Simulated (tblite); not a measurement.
Compound: C3H6NO (doublet state).
Structure used (GFN2-xTB), in Å, numbered top down from 1:
```xyz
11
C3H6NO angstrom
C      1.569    0.063   -0.175
N      0.672    0.839    0.575
C     -0.557    0.670    0.616
C     -1.326   -0.424   -0.155
O     -0.585   -1.217   -0.903
H      2.096    0.692   -0.891
H      2.286   -0.420    0.488
H      0.956   -0.718   -0.718
H     -1.170    1.319    1.226
H     -1.867   -0.965    0.652
H     -2.068    0.163   -0.742
```

The geometry is computed with GFN2-xTB (gas phase). This method treats the open shell by occupation alone, without spin polarisation.

Masses are those of the commonest isotopes; rigid-rotor values at the optimised geometry. The values belong to one conformer with, in the numbering `[CH3:1]/[N:2]=[CH:3]\[CH2:4][O:5]`, N2–C3–C4–O5 0°.

Question: Give the principal moments of inertia and the rotational constants in MHz.

Answer: Ia = 56.89, Ib = 103.82, Ic = 154.23 u·Å²; 505379 MHz·u·Å²/I gives A = 8884, B = 4868, C = 3277 MHz.

Question: What kind of rotor is it?

Answer: An asymmetric top: κ = (2 × 4868 − 8884 − 3277)/(8884 − 3277) = -0.43.

Question: Is it planar, by Δ = Ic − Ia − Ib?

Answer: Not planar: Δ = Ic − Ia − Ib = -6.48 u·Å². For a rigid frame Δ = −2 Σ m c², so Σ m c² = 3.24 u·Å² lies off the ab plane, practically all of it from hydrogen. The atom farthest from that plane is 0.90 Å away.

Question: List the rotational levels J(Ka,Kc) to J = 4 (K).

Answer: Above 0(0,0), as E/k:
J = 1: 1(0,1) 0.391, 1(1,1) 0.584, 1(1,0) 0.660
J = 2: 2(0,2) 1.154, 2(1,2) 1.289, 2(1,1) 1.518, 2(2,1) 2.096, 2(2,0) 2.115
J = 3: 3(0,3) 2.259, 3(1,3) 2.337, 3(1,2) 2.792, 3(2,2) 3.269, 3(2,1) 3.355, 3(3,1) 4.434, 3(3,0) 4.437
J = 4: 4(0,4) 3.679, 4(1,4) 3.718, 4(1,3) 4.461, 4(2,3) 4.818, 4(2,2) 5.047, 4(3,2) 6.027, 4(3,1) 6.047, 4(4,1) 7.618, 4(4,0) 7.618

For this open shell read J as N, the rotation without spin; fine and hyperfine splittings come on top. Its GFN2-xTB frequencies are all real (lowest 139 cm⁻¹). Constants of a rigid frame at the computed geometry: no zero-point averaging, no centrifugal distortion.

Time: 0.28 s of wall time. Hardware: one thread, Arm Neoverse V1 (aarch64), shared host. These figures are those of the optimisation.
